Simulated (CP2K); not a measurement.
# C3H8S (2-propanethiol): B3LYP/6-31G(d) (spherical functions)

Aim: the energy change on altering one bond length of C3H8S (2-propanethiol) at B3LYP/6-31G* (spherical functions), from 2 runs. 

The calculation is run with CP2K 2026.2.

1 further run of the same task is left out (set aside as unsound or not needed).

## 1. Starting point

The species is C3H8S (12 atoms), meant as a singlet with charge 0. As SMILES, `CC(C)S`. The shape is that of a PBE0-D4/def2-TZVP optimisation. This is one conformer, not always the lowest.

Bond lengths: C1–C2 1.518 Å, C2–C3 1.518 Å, C2–S4 1.822 Å, C1–H5 1.090 Å, C1–H6 1.094 Å, C1–H7 1.094 Å, C2–H8 1.095 Å, C3–H9 1.095 Å, C3–H10 1.094 Å, C3–H11 1.090 Å, S4–H12 1.344 Å. Some angles: C1–C2–C3 112.3°, C1–C2–S4 111.9°, C3–C2–S4 111.9°, C1–C2–H8 109.0°, C3–C2–H8 109.0°, S4–C2–H8 102.2°, C2–C1–H5 111.4°, C2–C1–H6 110.6°, C2–C1–H7 110.4°, C2–C3–H9 110.4°.

## 2. A single-point energy at B3LYP/6-31G(d) (spherical functions)

Contents of job.inp:

```
&GLOBAL
 PROJECT job
 RUN_TYPE ENERGY
 PRINT_LEVEL MEDIUM
&END GLOBAL
&FORCE_EVAL
 METHOD Quickstep
 &DFT
  BASIS_SET_FILE_NAME ./6_31gs.basis
  POTENTIAL_FILE_NAME POTENTIAL
  CHARGE 0
  MULTIPLICITY 1
  &QS
   METHOD GAPW
   EPS_DEFAULT 1.0E-10
  &END QS
  &MGRID
   CUTOFF 280
   REL_CUTOFF 50
   NGRIDS 4
  &END MGRID
  &POISSON
   PERIODIC NONE
   POISSON_SOLVER MULTIPOLE
  &END POISSON
  &SCF
   SCF_GUESS ATOMIC
   EPS_SCF 1.0E-07
   MAX_SCF 80
   ADDED_MOS 3
   &DIAGONALIZATION
    ALGORITHM STANDARD
   &END DIAGONALIZATION
   &MIXING
    METHOD DIRECT_P_MIXING
    ALPHA 0.4
   &END MIXING
  &END SCF
  &XC
   &XC_FUNCTIONAL
    &HYB_GGA_XC_B3LYP
    &END HYB_GGA_XC_B3LYP
   &END XC_FUNCTIONAL
   &HF
    FRACTION 0.2
    &SCREENING
     EPS_SCHWARZ 1.0E-10
     SCREEN_ON_INITIAL_P F
    &END SCREENING
    &INTERACTION_POTENTIAL
     POTENTIAL_TYPE COULOMB
    &END INTERACTION_POTENTIAL
    &MEMORY
     MAX_MEMORY 1050
    &END MEMORY
   &END HF
  &END XC
  &PRINT
   &MOMENTS
    PERIODIC F
    REFERENCE COM
    MAX_MOMENT 1
   &END MOMENTS
   &MO ON
    ENERGIES T
    OCCUPATION_NUMBERS T
    NDIGITS 6
    &EACH
     QS_SCF 0
    &END EACH
    ADD_LAST NUMERIC
   &END MO
   &LOWDIN ON
   &END LOWDIN
   &HIRSHFELD OFF
   &END HIRSHFELD
  &END PRINT
 &END DFT
 &SUBSYS
  &CELL
   ABC [angstrom] 10.2 10.7 10.3
   PERIODIC NONE
  &END CELL
  &COORD
   C     -0.718200     0.903300    -0.645500
   C      0.229200    -0.261600    -0.424100
   C      0.999400    -0.139100     0.877800
   S     -0.623700    -1.866000    -0.560300
   H     -1.246200     0.810700    -1.595000
   H     -1.464100     0.948900     0.153100
   H     -0.167900     1.849300    -0.642300
   H      0.939900    -0.306500    -1.256300
   H      1.569200     0.795200     0.898300
   H      0.314200    -0.130300     1.730200
   H      1.691000    -0.971700     1.009800
   H     -1.445700    -1.687500     0.488200
  &END COORD
  &TOPOLOGY
   &CENTER_COORDINATES
   &END CENTER_COORDINATES
  &END TOPOLOGY
  &KIND C
   BASIS_SET 6-31Gs
   POTENTIAL ALL
   LEBEDEV_GRID 194
   RADIAL_GRID 100
  &END KIND
  &KIND S
   BASIS_SET 6-31Gs
   POTENTIAL ALL
   LEBEDEV_GRID 194
   RADIAL_GRID 100
  &END KIND
  &KIND H
   BASIS_SET 6-31Gs
   POTENTIAL ALL
   LEBEDEV_GRID 194
   RADIAL_GRID 100
  &END KIND
 &END SUBSYS
&END FORCE_EVAL
```

Started as:

```
$ OMP_NUM_THREADS=1 cp2k.psmp job.inp > job.out
```

The program printed:

```text
CP2K| version string:                                       CP2K version 2026.2
[...]
 GLOBAL| Method name                                                        CP2K
[...]
 GLOBAL| Run type                                                         ENERGY
[...]
 DFT| Spin restricted Kohn-Sham (RKS) calculation                            RKS
 DFT| Multiplicity                                                             1
[...]
 DFT| Charge                                                                   0
[...]
 FUNCTIONAL| HYB_GGA_XC_B3LYP:
[...]
 QS| Method:                                                                GAPW
[...]
 QS| Density cutoff [a.u.]:                                                140.0
[...]
 QS| Relative density cutoff [a.u.]:                                        25.0
[...]
                             - Atoms:                                         12
[...]
                             - Spherical basis functions:                     76
[...]
 Number of electrons:                                                         42
[...]
     1 P_Mix/Diag. 0.40E+00    3.9     0.44726416      -517.9477132448 -5.18E+02
[...]
    14 DIIS/Diag.  0.15E-06    1.3     0.00000010      -517.3224889522  1.14E-13
  *** SCF run converged in    14 steps ***
[...]
  Overlap energy of the core charge distribution:               0.00000612142198
  Self energy of the core charge distribution:               -270.56552365694881
  Core Hamiltonian energy:                                   -246.03539339863153
  Hartree energy:                                              76.29317495115326
  Exchange-correlation energy:                                 -9.33050041587594
  Hartree-Fock Exchange energy:                                -8.69174464294615
[...]
                     Mulliken Population Analysis
 #  Atom  Element  Kind  Atomic population                           Net charge
       1     C        1          6.426399                             -0.426399
       2     C        1          6.234963                             -0.234963
       3     C        1          6.426301                             -0.426301
       4     S        2         16.085084                             -0.085084
       5     H        3          0.835592                              0.164408
       6     H        3          0.855863                              0.144137
       7     H        3          0.851110                              0.148890
       8     H        3          0.829074                              0.170926
       9     H        3          0.852332                              0.147668
      10     H        3          0.855345                              0.144655
      11     H        3          0.835368                              0.164632
      12     H        3          0.912570                              0.087430
[...]
  Dipole moment [Debye]
    X=  0.3027562E+00 Y=  0.1636929E+01 Z=  0.7754972E+00  Total=      1.8364625
 ENERGY| Total FORCE_EVAL ( QS ) energy [hartree]           -517.322488952239610
[...]
```

It took 22 s on 1 thread of Arm Neoverse V2, shared host; peak memory 0.62 GiB.

## 3. The distorted shape, same level

Contents of calc.inp:

```
&GLOBAL
  PROJECT calc
  RUN_TYPE ENERGY
  PRINT_LEVEL MEDIUM
&END GLOBAL
&FORCE_EVAL
  METHOD Quickstep
  &DFT
    BASIS_SET_FILE_NAME ./6_31gs.basis
    POTENTIAL_FILE_NAME POTENTIAL
    &QS
      METHOD GAPW
      EPS_DEFAULT 1.0E-10
    &END QS
    &MGRID
      CUTOFF 280
      REL_CUTOFF 50
      NGRIDS 4
    &END MGRID
    &POISSON
      PERIODIC NONE
      POISSON_SOLVER MULTIPOLE
    &END POISSON
    &SCF
      SCF_GUESS ATOMIC
      EPS_SCF 1.0E-07
      MAX_SCF 100
      ADDED_MOS 3
      &DIAGONALIZATION
        ALGORITHM STANDARD
      &END DIAGONALIZATION
      &MIXING
        METHOD DIRECT_P_MIXING
        ALPHA 0.4
      &END MIXING
    &END SCF
    &XC
      &XC_FUNCTIONAL
        &HYB_GGA_XC_B3LYP
        &END HYB_GGA_XC_B3LYP
      &END XC_FUNCTIONAL
      &HF
        FRACTION 0.2
        &SCREENING
          EPS_SCHWARZ 1.0E-10
        &END SCREENING
        &MEMORY
          MAX_MEMORY 1050
        &END MEMORY
      &END HF
    &END XC
    &PRINT
      &MOMENTS
        PERIODIC F
        REFERENCE COM
        MAX_MOMENT 1
      &END MOMENTS
      &MO ON
        ENERGIES T
        OCCUPATION_NUMBERS T
        NDIGITS 6
        &EACH
          QS_SCF 0
        &END EACH
        ADD_LAST NUMERIC
      &END MO
      &LOWDIN ON
      &END LOWDIN
      &HIRSHFELD OFF
      &END HIRSHFELD
    &END PRINT
  &END DFT
  &SUBSYS
    &CELL
      ABC 10.2 10.7 10.4
      PERIODIC NONE
    &END CELL
    &COORD
      C      4.268350     6.261650     4.525585
      C      5.215750     5.096750     4.746985
      C      5.985950     5.219250     6.048885
      S      4.362850     3.492350     4.610785
      H      3.740350     6.169050     3.576085
      H      3.522450     6.307250     5.324185
      H      4.818650     7.207650     4.528785
      H      6.281774     5.029402     3.498715
      H      6.555750     6.153550     6.069385
      H      5.300750     5.228050     6.901285
      H      6.677550     4.386650     6.180885
      H      3.540850     3.670850     5.659285
    &END COORD
    &KIND C
      BASIS_SET 6-31Gs
      POTENTIAL ALL
      LEBEDEV_GRID 194
      RADIAL_GRID 100
    &END KIND
    &KIND S
      BASIS_SET 6-31Gs
      POTENTIAL ALL
      LEBEDEV_GRID 194
      RADIAL_GRID 100
    &END KIND
    &KIND H
      BASIS_SET 6-31Gs
      POTENTIAL ALL
      LEBEDEV_GRID 194
      RADIAL_GRID 100
    &END KIND
  &END SUBSYS
&END FORCE_EVAL
```

Started as:

```
$ OMP_NUM_THREADS=1 cp2k.psmp calc.inp > calc.out
```

The program printed, shortened:

```text
CP2K| version string:                                       CP2K version 2026.2
[...]
 GLOBAL| Method name                                                        CP2K
[...]
 GLOBAL| Run type                                                         ENERGY
[...]
 DFT| Spin restricted Kohn-Sham (RKS) calculation                            RKS
 DFT| Multiplicity                                                             1
[...]
 DFT| Charge                                                                   0
[...]
 FUNCTIONAL| HYB_GGA_XC_B3LYP:
[...]
 QS| Method:                                                                GAPW
[...]
 QS| Density cutoff [a.u.]:                                                140.0
[...]
 QS| Relative density cutoff [a.u.]:                                        25.0
[...]
                             - Atoms:                                         12
[...]
                             - Spherical basis functions:                     76
[...]
 Number of electrons:                                                         42
[...]
     1 P_Mix/Diag. 0.40E+00    3.8     0.44683807      -517.7579249166 -5.18E+02
[...]
    14 DIIS/Diag.  0.56E-07    1.3     0.00000005      -517.2524100330 -3.41E-13
  *** SCF run converged in    14 steps ***
[...]
  Overlap energy of the core charge distribution:               0.00000535624426
  Self energy of the core charge distribution:               -270.56552365694881
  Core Hamiltonian energy:                                   -246.35398253688336
  Hartree energy:                                              76.57814150801255
  Exchange-correlation energy:                                 -9.22786584790988
  Hartree-Fock Exchange energy:                                -8.66068125869152
[...]
                     Mulliken Population Analysis
 #  Atom  Element  Kind  Atomic population                           Net charge
       1     C        1          6.430048                             -0.430048
       2     C        1          6.127110                             -0.127110
       3     C        1          6.430003                             -0.430003
       4     S        2         16.060859                             -0.060859
[...]
  Dipole moment [Debye]
    X= -0.1426307E+00 Y=  0.1669942E+01 Z=  0.1298604E+01  Total=      2.1202408
 ENERGY| Total FORCE_EVAL ( QS ) energy [hartree]           -517.252410032994703
[...]
```

Wall time 22 s (1 thread of Arm Neoverse V2, shared host); peak memory 0.64 GiB.

## 4. Outcome

Level: B3LYP/6-31G* (spherical functions).

| quantity | value |
| --- | --- |
| first shape: total energy | -517.32249 Eh |
| first shape: dipole moment | 1.84 D |
| first shape: HOMO energy | -6.33 eV |
| first shape: LUMO energy | 0.83 eV |
| first shape: HOMO–LUMO gap | 7.17 eV |
| distorted shape: total energy | -517.25241 Eh |
| distorted shape: dipole moment | 2.12 D |
| distorted shape: HOMO energy | -6.43 eV |
| distorted shape: LUMO energy | -0.34 eV |
| distorted shape: HOMO–LUMO gap | 6.10 eV |
| energy change with the C2–H8 bond stretched from 1.095 to 1.643 Å | 1.907 eV |

**Reading.** With the C2–H8 bond stretched from 1.095 to 1.643 Å the energy rises by 1.91 eV (184 kJ/mol). The first shape isn't relaxed at this level, so the change isn't measured from a minimum.
